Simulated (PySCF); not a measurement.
Core-level binding energies of `C=CPC`

Species: C3H7P.
Numbering: `[CH2:1]=[CH:2][PH:3][CH3:4]`

Method used: PySCF 2.14.0, delta-SCF UKS SCAN, pcX-2 on the ionised atom, pcseg-1 elsewhere, spin-free X2C. These are vertical core ionisation energies against the vacuum level, from separate self-consistent calculations with and without the core hole.

Question: What binding energy does each computed site have?

Answer: 
| atom(s) | bonded to | level | binding energy (eV) | 2p1/2 (eV) | above the level's lowest (eV) | count |
| --- | --- | --- | --- | --- | --- | --- |
| P3 | 2 C and H | P 1s | 2149.93 | – | 0.00 | 1 |
| C4 | 3 H and P | C 1s | 290.56 | – | +0.45 | 1 |
| C2 | C (double bond), H and P | C 1s | 290.42 | – | +0.31 | 1 |
| C1 | C (double bond) and 2 H | C 1s | 290.11 | – | 0.00 | 1 |
| P3 | 2 C and H | P 2p3/2 | 136.31 | 137.21 | 0.00 | 1 |

Lowest listed C 1s: C1, bonded to C (double bond) and 2 H. Highest, 0.45 eV above it: C4, bonded to 3 H and P.

Question: What is the C 1s shift of C2 against C4?

Answer: 290.42 − 290.56 = -0.14 eV, or -14 kJ/mol.

2p3/2 and 2p1/2 are the ΔSCF energy of one spin-free 2p hole plus the eigenvalues of a spin–orbit and ligand-field matrix of the shell. 2p1/2 minus 2p3/2 (ligand field included): P 0.90 eV. Geometry: PBE0-D3(BJ)/def2-SVP, one conformer, isolated molecule.

Shape of the structure used: `[CH2:1]=[CH:2][PH:3][CH3:4]`: C1–C2–P3–C4 118°.

Timing: the PySCF run behind this (11 atoms in its input) took 16 s (wall time) on one thread of Arm Neoverse V2, with a peak memory of 0.47 GiB. The host was shared, so the time is rough.
